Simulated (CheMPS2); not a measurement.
# MgO (magnesium oxide) at DMRG/STO-3G

Aim: the vertical singlet–triplet gap of MgO (magnesium oxide) at DMRG/STO-3G, from 2 runs. 

The calculation is run with CheMPS2 1.8.12.

5 further runs of the same task are left out: 3 that didn't finish, 2 set aside as unsound or not needed.

**1. The structure to begin with**

The species is MgO (2 atoms), meant as a singlet with charge 0. As SMILES, `[O]=[Mg]`. The coordinates come from a PBE0-D4/def2-TZVP relaxation.

Bond lengths: O1–Mg2 1.733 Å.

**2. The energy at DMRG/STO-3G**

integrals.py

```python
from pyscf import ao2mo, cc, dft, gto, mcscf, mp, scf
from pyscf.tools import fcidump

mol = gto.M(atom="""
O      0.000000     0.000000    -0.045320
Mg     0.000000     0.000000     1.687290
""", basis="sto-3g", charge=0, spin=0, verbose=3, max_memory=2000)
print("basis functions = %d" % (mol.nao))
mf = scf.RHF(mol)
mf.conv_tol = 1e-10
mf.max_cycle = 200
mf.kernel()
if not mf.converged:
    mf = mf.newton().run(mf.mo_coeff, mf.mo_occ)
print("E(HF) = %.10f" % (mf.e_tot))
# single-reference ladder for comparison
ref = mf
pt = mp.MP2(ref, frozen=2).run()
mycc = cc.CCSD(ref, frozen=2)
mycc.max_cycle = 150
mycc.kernel()
print("MP2 total energy = %.10f" % (pt.e_tot))
if mycc.converged:
    print(f"E(CCSD) = {mycc.e_tot:.10f}")
    print("E(CCSD(T)) = %.10f" % (mycc.e_tot + mycc.ccsd_t()))
    print(f"T1 diagnostic = {mycc.get_t1_diagnostic():.4f}")
# a few density functionals on the same geometry and basis
ks = dft.RKS(mol, xc="tpss").set(conv_tol=1e-9, verbose=3).run()
if ks.converged:
    print(f"E(TPSS) = {ks.e_tot:.8f}")
ks = dft.RKS(mol, xc="camb3lyp").set(conv_tol=1e-9, verbose=3).run()
if ks.converged:
    print(f"E(CAM-B3LYP) = {ks.e_tot:.8f}")
ks = dft.RKS(mol, xc="tpssh").set(conv_tol=1e-9, verbose=3).run()
if ks.converged:
    print("E(TPSSh) = %.8f" % (ks.e_tot))
# natural orbitals of MP2 give a compact matrix product state
occ_no, mo = mcscf.addons.make_natural_orbitals(mp.MP2(mf, frozen=2).run())
mf.mo_coeff = mo
# FCIDUMP for the DMRG program
cas = mcscf.CASCI(mf, 12, 16)
h1, ecore = cas.get_h1eff()
fcidump.from_integrals("FCIDUMP", h1, cas.get_h2eff(), 12, 16, nuc=ecore, ms=0)
# exact diagonalisation in the same space
ci = mcscf.CASCI(mf, 12, (8, 8))
ci.fix_spin_(ss=0)
ci.fcisolver.conv_tol = 1e-10
ci.fcisolver.max_cycle = 200
ci.kernel()
print(f"E(FCI) = {ci.e_tot:.10f}")
```

dmrg.input

```
FCIDUMP = FCIDUMP
GROUP = 0
MULTIPLICITY = 1
NELECTRONS = 16
IRREP = 0
EXCITATION = 0
SWEEP_STATES = 75, 100, 100
SWEEP_ENERGY_CONV = 1e-04, 1e-04, 1e-06
SWEEP_MAX_SWEEPS = 4, 2, 6
SWEEP_NOISE_PREFAC = 0.05, 0.005, 0.0
SWEEP_DVDSON_RTOL = 3e-05, 3e-05, 3e-06
NOCC = 0
NACT = 12
NVIR = 0
MOLCAS_FIEDLER = TRUE
PRINT_CORR = FALSE
TMP_FOLDER = .
```

Started as:

```console
$ python integrals.py && chemps2 --file=dmrg.input
```

The log of the run:

```text
$ python integrals.py
basis functions = 14
converged SCF energy = -270.771043366062
E(HF) = -270.7710433661
E(RMP2) = -270.865665185956  E_corr = -0.0946218198939308
E(SCS-RMP2) = -270.868437320456  E_corr = -0.0973939543942751
E(CCSD) = -270.8961224934187  E_corr = -0.125079127356703
MP2 total energy = -270.8656651860
E(CCSD) = -270.8961224934
CCSD(T) correction = -0.00610960217653401
E(CCSD(T)) = -270.9022320956
T1 diagnostic = 0.0356
converged SCF energy = -271.609300807401
E(TPSS) = -271.60930081
converged SCF energy = -271.51917294322
E(CAM-B3LYP) = -271.51917294
converged SCF energy = -271.594838662954
E(TPSSh) = -271.59483866
E(RMP2) = -270.865665185956  E_corr = -0.0946218198939308
E(SCS-RMP2) = -270.868437320456  E_corr = -0.0973939543942751
CASCI E = -270.903986585893  E(CI) = -95.6563165414148  S^2 = 0.0000000
E(FCI) = -270.9039865859

$ chemps2 --file=dmrg.input

Running chemps2 version 1.8.12 () with the following options:

   FCIDUMP            = FCIDUMP
   GROUP              = c1
   MULTIPLICITY       = 1
   NELECTRONS         = 16
   IRREP              = A
   EXCITATION         = 0
   SWEEP_STATES       = [ 75 ; 100 ; 100 ]
   SWEEP_ENERGY_CONV  = [ 0.0001 ; 0.0001 ; 1e-06 ]
   SWEEP_MAX_SWEEPS   = [ 4 ; 2 ; 6 ]
   SWEEP_NOISE_PREFAC = [ 0.05 ; 0.005 ; 0 ]
   SWEEP_DVDSON_RTOL  = [ 3e-05 ; 3e-05 ; 3e-06 ]
   NOCC               = [ 0 ]
   NACT               = [ 12 ]
   NVIR               = [ 0 ]
   MOLCAS_2RDM        =
   MOLCAS_3RDM        =
   MOLCAS_F4RDM       =
   MOLCAS_FOCK        =
   MOLCAS_FIEDLER     = TRUE
   MOLCAS_MPS         = FALSE
   MOLCAS_STATE_AVG   = FALSE
   PRINT_CORR         = FALSE
   TMP_FOLDER         = .

[... 31 lines left out ...]
***     Minimum energy           = -270.842735367538
***     Maximum discarded weight = 0
[... 24 lines left out ...]
***     Minimum energy           = -270.902502848232
***     Maximum discarded weight = 6.83453224700727e-06
[... 6 lines left out ...]
***     Minimum energy           = -270.903852108459
***     Maximum discarded weight = 7.56751187290706e-06
[... 5 lines left out ...]
***     Minimum energy           = -270.90389069358
***     Maximum discarded weight = 8.43139118653005e-06
[... 6 lines left out ...]
***     Minimum energy           = -270.903895023271
***     Maximum discarded weight = 8.41957823327087e-06
[... 5 lines left out ...]
***     Minimum energy           = -270.903895305313
***     Maximum discarded weight = 8.40810095050104e-06
[... 7 lines left out ...]
***     Maximum discarded weight during the last sweep     = 8.40810095050104e-06
[... 5 lines left out ...]
***     Minimum energy           = -270.903942225241
***     Maximum discarded weight = 2.24611994492329e-06
[... 5 lines left out ...]
***     Minimum energy           = -270.90395965619
***     Maximum discarded weight = 3.41099616689786e-06
[... 6 lines left out ...]
***     Minimum energy encountered during the last sweep   = -270.90395965619
***     Maximum discarded weight during the last sweep     = 3.41099616689786e-06
******************************************************************
[... 10 site updates ...]
******************************************************************
***  Information on left sweep 0 of instruction 2:
***     Elapsed wall time        = 2.571686 seconds
***     Minimum energy           = -270.903959676091
***     Maximum discarded weight = 3.41190426254605e-06
******************************************************************
[... 10 site updates ...]
******************************************************************
***  Information on right sweep 0 of instruction 2:
***     Elapsed wall time        = 1.994881 seconds
***     Minimum energy           = -270.903962350914
***     Maximum discarded weight = 3.73613463463219e-06
***     Energy difference with respect to previous leftright sweep = 1.03374185300709e-06
******************************************************************
[... 10 site updates ...]
******************************************************************
***  Information on left sweep 1 of instruction 2:
***     Elapsed wall time        = 2.09074 seconds
***     Minimum energy           = -270.903962359806
***     Maximum discarded weight = 3.73712066582658e-06
******************************************************************
[... 10 site updates ...]
******************************************************************
***  Information on right sweep 1 of instruction 2:
***     Elapsed wall time        = 1.993389 seconds
***     Minimum energy           = -270.903962305724
***     Maximum discarded weight = 3.84113520514134e-06
***     Energy difference with respect to previous leftright sweep = 5.10198617575952e-07
******************************************************************
***  Information on completed instruction 2:
***     The reduced virtual dimension DSU(2)               = 100
***     The total number of reduced MPS variables          = 18465
***     Minimum energy encountered during all instructions = -270.903962359806
***     Minimum energy encountered during the last sweep   = -270.903962305724
***     Maximum discarded weight during the last sweep     = 3.84113520514134e-06
******************************************************************
```

It took 50 s on 1 thread of Arm Neoverse N1, shared host; peak memory 0.17 GiB.

**3. The triplet: a single-point energy at DMRG/STO-3G**

integrals.py

```python
from pyscf import ao2mo, cc, dft, gto, mcscf, mp, scf
from pyscf.tools import fcidump

geom = "mol.xyz"
mol = gto.M(
    atom=geom,
    basis="sto-3g",
    spin=2,
    verbose=3,
    max_memory=2000,
)
print("basis functions          = %d" % (mol.nao))
mf = scf.ROHF(mol)
mf.conv_tol = 1e-10
mf.max_cycle = 200
mf.kernel()
if not mf.converged:
    mf = mf.newton().run(mf.mo_coeff, mf.mo_occ)
print(f"E(SCF)                   = {mf.e_tot:.10f}")
# single-reference ladder for comparison
ref = scf.UHF(mol).run(mf.make_rdm1(), conv_tol=1e-10)
pt = mp.MP2(ref, frozen=2).run()
mycc = cc.CCSD(ref, frozen=2)
mycc.max_cycle = 150
mycc.kernel()
print(f"E(MP2)                   = {pt.e_tot:.10f}")
if mycc.converged:
    print(f"E(CCSD)                  = {mycc.e_tot:.10f}")
    print("E(CCSD(T))               = %.10f" % (mycc.e_tot + mycc.ccsd_t()))
# a few density functionals on the same geometry and basis
ks = dft.UKS(mol, xc="tpss").set(conv_tol=1e-9, verbose=3).run(mf.make_rdm1())
if ks.converged:
    print(f"E(TPSS)                  = {ks.e_tot:.8f}")
ks = dft.UKS(mol, xc="camb3lyp").set(conv_tol=1e-9, verbose=3).run(mf.make_rdm1())
if ks.converged:
    print(f"E(CAM-B3LYP)             = {ks.e_tot:.8f}")
ks = dft.UKS(mol, xc="tpssh").set(conv_tol=1e-9, verbose=3).run(mf.make_rdm1())
if ks.converged:
    print(f"E(TPSSh)                 = {ks.e_tot:.8f}")
# CCSD natural orbitals
occ_no, mo = mcscf.addons.make_natural_orbitals(cc.CCSD(mf.to_uhf(), frozen=2).run())
mf.mo_coeff = mo
# FCIDUMP for the DMRG program
cas = mcscf.CASCI(mf, 12, 16)
h1, ecore = cas.get_h1eff()
fcidump.from_integrals("FCIDUMP", h1, cas.get_h2eff(), 12, 16, nuc=ecore, ms=2)
# FCI check
ci = mcscf.CASCI(mf, 12, (9, 7))
ci.fix_spin_(ss=2)
ci.fcisolver.conv_tol = 1e-10
ci.fcisolver.max_cycle = 200
ci.kernel()
print(f"E(FCI)                   = {ci.e_tot:.10f}")
```

dmrg.input

```
FCIDUMP = FCIDUMP
GROUP = 0
MULTIPLICITY = 3
NELECTRONS = 16
IRREP = 0
EXCITATION = 0
SWEEP_STATES = 12, 25, 50, 100, 100
SWEEP_ENERGY_CONV = 1e-04, 1e-04, 1e-04, 1e-04, 1e-06
SWEEP_MAX_SWEEPS = 2, 2, 3, 2, 6
SWEEP_NOISE_PREFAC = 0.5, 0.05, 0.05, 0.005, 0.0
SWEEP_DVDSON_RTOL = 3e-04, 3e-04, 3e-04, 3e-04, 3e-05
NOCC = 0
NACT = 12
NVIR = 0
MOLCAS_FIEDLER = TRUE
PRINT_CORR = TRUE
TMP_FOLDER = .
```

Started as:

```console
$ python integrals.py && chemps2 --file=dmrg.input
```

The log of the run:

```text
$ python integrals.py
basis functions          = 14
converged SCF energy = -270.861416684308
E(SCF)                   = -270.8614166843
converged SCF energy = -270.864434370261  <S^2> = 2.0111021  2S+1 = 3.0073923
E(UMP2) = -270.898630722956  E_corr = -0.0341963526947069
E(SCS-UMP2) = -270.898690661716  E_corr = -0.0342562914545325
E(UCCSD) = -270.9065241794647  E_corr = -0.04208980920331923
E(MP2)                   = -270.8986307230
E(CCSD)                  = -270.9065241795
UCCSD(T) correction = -0.00248905499964764
E(CCSD(T))               = -270.9090132345

WARN: HOMO 0.10274539392758 >= LUMO -0.0522822173829568

converged SCF energy = -271.609181337869  <S^2> = 2.0018489  2S+1 = 3.0012323
E(TPSS)                  = -271.60918134
converged SCF energy = -271.539258983493  <S^2> = 2.0041573  2S+1 = 3.0027703
E(CAM-B3LYP)             = -271.53925898

WARN: HOMO 0.0696927338462505 >= LUMO 0.0410128497461434

converged SCF energy = -271.604513170021  <S^2> = 2.0024655  2S+1 = 3.0016432
E(TPSSh)                 = -271.60451317
E(UCCSD) = -270.906328150314  E_corr = -0.04491146600603679
CASCI E = -270.909370590358  E(CI) = -95.6617994103749  S^2 = 2.0000000
E(FCI)                   = -270.9093705904

$ chemps2 --file=dmrg.input

Running chemps2 version 1.8.12 () with the following options:

   FCIDUMP            = FCIDUMP
   GROUP              = c1
   MULTIPLICITY       = 3
   NELECTRONS         = 16
   IRREP              = A
   EXCITATION         = 0
   SWEEP_STATES       = [ 12 ; 25 ; 50 ; 100 ; 100 ]
   SWEEP_ENERGY_CONV  = [ 0.0001 ; 0.0001 ; 0.0001 ; 0.0001 ; 1e-06 ]
[... 47 lines left out ...]
***     Minimum energy           = -270.75157871716
[... 33 lines left out ...]
***     Minimum energy           = -270.890852771388
[... 15 lines left out ...]
***     Maximum discarded weight during the last sweep     = 0.000150724721440226
[... 13 lines left out ...]
***     Maximum discarded weight = 5.75228933776412e-05
[... 14 lines left out ...]
***     Maximum discarded weight = 0.000104172526490219
[... 20 lines left out ...]
***     Minimum energy           = -270.907674397386
[... 14 lines left out ...]
***     Minimum energy           = -270.908248635828
[... 14 lines left out ...]
***     Minimum energy           = -270.908274927321
[... 15 lines left out ...]
***     Maximum discarded weight = 8.10170492536653e-09
[... 14 lines left out ...]
***     Maximum discarded weight = 7.01633468968836e-07
[... 20 lines left out ...]
***     Minimum energy           = -270.908884339238
[... 14 lines left out ...]
***     Minimum energy           = -270.909037737389
[... 14 lines left out ...]
***     Minimum energy           = -270.909324000896
[... 14 lines left out ...]
***     Minimum energy           = -270.909333337331
[... 15 lines left out ...]
***     Maximum discarded weight during the last sweep     = 1.83455295926102e-06
[... 61 lines left out ...]
   Columns 1 to 8

    0.000369    0.000031    0.000040    0.000110    0.000122    0.000006    0.000002   -0.000003
    0.000031    0.001767    0.000205    0.000250    0.000258    0.000047    0.000176   -0.000322
    0.000040    0.000205    0.002362    0.000307    0.000377    0.000190    0.000365   -0.000265
[... 8 lines of this table left out ...]
   -0.000152   -0.000675   -0.000835   -0.000755   -0.003110   -0.000831   -0.010171   -0.001323

   Columns 9 to 12

   -0.000238   -0.000142   -0.000145   -0.000152
   -0.000204   -0.001155   -0.000379   -0.000675
   -0.000516   -0.001599   -0.000631   -0.000835
[... 8 lines of this table left out ...]
   -0.004770    0.001948    0.001364    0.019311

--------------------------------------------------------
Singlet diradical correlation function = < d_i,up d_j,down > + < d_i,down d_j,up > - < d_i,up > * < d_j,down > - < d_i,down > * < d_j,up >
Hamiltonian index order is used!

   Columns 1 to 8

   -0.000000    0.000020    0.000027    0.000080    0.000088    0.000005    0.000003   -0.000034
    0.000020   -0.000001    0.000204    0.000146    0.000148    0.000023    0.000097   -0.000102
    0.000027    0.000204   -0.000001    0.000171    0.000210    0.000106    0.000185   -0.000181
[... 8 lines of this table left out ...]
    0.000042    0.000214    0.000281    0.000306    0.001605    0.000258    0.001157   -0.002077

   Columns 9 to 12

   -0.000116    0.000056    0.000040    0.000042
   -0.000206    0.000558    0.000130    0.000214
   -0.000331    0.000804    0.000210    0.000281
[... 8 lines of this table left out ...]
   -0.001490    0.001033    0.000749   -0.000017

--------------------------------------------------------
Two-orbital mutual information = 0.5 * ( s1(i) + s1(j) - s2(i,j) ) * ( 1 - delta(i,j) )
Hamiltonian index order is used!

   Columns 1 to 8

    0           0.000130    0.000134    0.000282    0.000313    0.000014    0.000028    0.000015
    0.000130    0           0.000629    0.000510    0.000516    0.000067    0.000257    0.000620
    0.000134    0.000629    0           0.000600    0.000762    0.000218    0.000444    0.000541
[... 8 lines of this table left out ...]
    0.000271    0.001023    0.001205    0.001371    0.007783    0.000678    0.011336    0.012234

   Columns 9 to 12

    0.000540    0.000162    0.000224    0.000271
    0.000454    0.001909    0.000405    0.001023
    0.001113    0.002630    0.000726    0.001205
[... 8 lines of this table left out ...]
    0.009468    0.002230    0.003137    0

--------------------------------------------------------
```

Run time: 42 s. Hardware: 1 thread of Arm Neoverse N1, shared host; peak memory 0.16 GiB.

**4. Summary of results**

Level: DMRG/STO-3G, 2 core orbitals frozen.

```
                                          quantity          value
                  run 1, DMRG/STO-3G: total energy  -270.90396 Eh
run 1, DMRG/STO-3G: T1 diagnostic of the CCSD step          0.036
                             triplet: total energy  -270.90933 Eh
  vertical energy of the triplet above the singlet      -0.146 eV
```

What this shows: At this shape the triplet lies 0.15 eV (3.4 kcal/mol) below the singlet. In a minimal basis such a difference can be off by several eV, whatever the method. The T1 diagnostic (run 1, DMRG/STO-3G) of 0.036 is above the customary mark for such species, so a single reference may not serve.
